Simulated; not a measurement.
Input file:

```yaml
crystal:
  periodic: [false, false, false]
  atoms:
    - {symbol: Ge, position_ang: [0.000000, 0.000000, 0.000000]}
    - {symbol: H, position_ang: [0.892181, 0.024601, -0.003440]}
    - {symbol: H, position_ang: [-0.467378, 0.760343, 0.006297]}
    - {symbol: H, position_ang: [-0.424803, -0.784945, -0.002858]}
basis:
  gaussian: {orbitals: def2-SVP}
magnetization: {spin_polarized: false, initial_magnetization: 3}
correlation: {method: ccsd, electrons: outside_noble_gas}
output: {forces: true}
```

```sh
$ dft run in.yaml --threads 1 --pin off --events-out ev --progress --plain --max-ram 2393MiB
```

How does this run end?

Converged. The input was made wrong on purpose (coordinates in the wrong unit), so the run isn't a sound calculation of what was asked.
```
469 factors; integrals over basis functions are off by at most 7.8e-4 eV
mean field evaluation 1: about -56466.3141 eV, gradient 1.8e1 eV
mean field evaluation 2: about -56466.3141 eV, gradient 1.8e1 eV
mean field evaluation 4: about -56467.6855 eV, gradient 2.4e0 eV
mean field evaluation 8: about -56467.7118 eV, gradient 9.0e-3 eV
mean field evaluation 16: about -56467.7118 eV, gradient 4.1e-3 eV
mean field evaluation 32: about -56467.7863 eV, gradient 6.0e-1 eV
mean field evaluation 64: about -56466.1558 eV, gradient 2.0e1 eV
mean field evaluation 96: about -56466.4080 eV, gradient 5.9e-1 eV
mean field evaluation 128: about -56467.7118 eV, gradient 1.4e-2 eV
mean field evaluation 160: about -56467.8455 eV, gradient 2.9e-6 eV
mean field evaluation 192: about -56466.4128 eV, gradient 5.1e-2 eV
mean field evaluation 224: about -56466.5338 eV, gradient 3.5e-4 eV
mean field evaluation 256: about -56466.4089 eV, gradient 1.5e-2 eV
mean field evaluation 288: about -56466.4247 eV, gradient 1.1e0 eV
mean field evaluation 320: about -56467.8454 eV, gradient 5.9e-2 eV
mean field evaluation 352: about -56466.3620 eV, gradient 1.1e-1 eV
mean field evaluation 384: about -56467.3564 eV, gradient 9.0e0 eV
mean field evaluation 416: about -56466.4991 eV, gradient 2.2e0 eV
mean field evaluation 448: about -56467.7112 eV, gradient 5.1e-2 eV
mean field -56467.84550614 eV, -2075.1550470701 hartree, gradient 2.9e-6 eV, S^2 3.750000; 24 other end points of the search recorded, 0 dependent functions left out
mean field evaluation 480: about -56467.9155 eV, gradient 2.1e0 eV
mean field evaluation 512: about -56467.9699 eV, gradient 7.0e-3 eV
determinant -56467.84550614 eV, -2075.1550470701 hartree, with singles and doubles -56470.83239832 eV, -2075.2648133334 hartree
determinant -56467.71179104 eV, -2075.1501331309 hartree, with singles and doubles -56470.86054032 eV, -2075.2658475328 hartree
determinant -56466.53382560 eV, -2075.1068436995 hartree, with singles and doubles -56469.57106785 eV, -2075.2184602936 hartree
determinant -56466.49049974 eV, -2075.1052515037 hartree, with singles and doubles -56469.55022249 eV, -2075.2176942408 hartree
determinant -56466.40882136 eV, -2075.1022498785 hartree, with singles and doubles -56469.54112329 eV, -2075.2173598511 hartree
determinant -56466.36143830 eV, -2075.1005085832 hartree, with singles and doubles -56469.61748890 eV, -2075.2201662357 hartree
determinant -56467.84550614 eV, -2075.1550470701 hartree, with singles and doubles -56470.85182353 eV, -2075.2655271966 hartree
determinant -56467.71179104 eV, -2075.1501331309 hartree, with singles and doubles -56470.86116459 eV, -2075.2658704743 hartree
14 core orbitals not correlated: weight in the atoms' cores, before any rotation towards them, 0.989 or more for the frozen orbitals, at most 0.012 for the correlated occupied ones
reference -56467.71179104 eV, -2075.1501331309 hartree; 5, 2 occupied and 28, 31 virtual orbitals, 469 factors
second order -2.45251375 eV of doubles, -0.10341471 eV of singles
cycle   1  -3.14937243 eV  change    1.1e-6 eV  update   3.3e-6
cycle   2  -3.14937177 eV  change    6.5e-7 eV  update   2.1e-6
cycle   3  -3.14937197 eV  change   -1.9e-7 eV  update   8.3e-7
the calculation of the forces begins
Total energy: -56470.86116301 eV, -2075.2658704160 hartree
Atom 0 at     0.000000     0.000000     0.000000 Å, force     2.823929     0.077923    -0.010887 eV/Å
Atom 1 at     0.892181     0.024601    -0.003440 Å, force    59.493341     1.640420    -0.229368 eV/Å
Atom 2 at    -0.467378     0.760343     0.006297 Å, force   -32.478028    47.027315     0.403834 eV/Å
Atom 3 at    -0.424803    -0.784945    -0.002858 Å, force   -29.839242   -48.745659    -0.163579 eV/Å
Dipole moment:     0.089298     0.002464    -0.000344 e Å
```

The CCSD/def2-SVP run behind this (4 atoms in its input) took 8.5 s on one thread of Arm Neoverse V2. The host was shared with other jobs. The program was a development build.
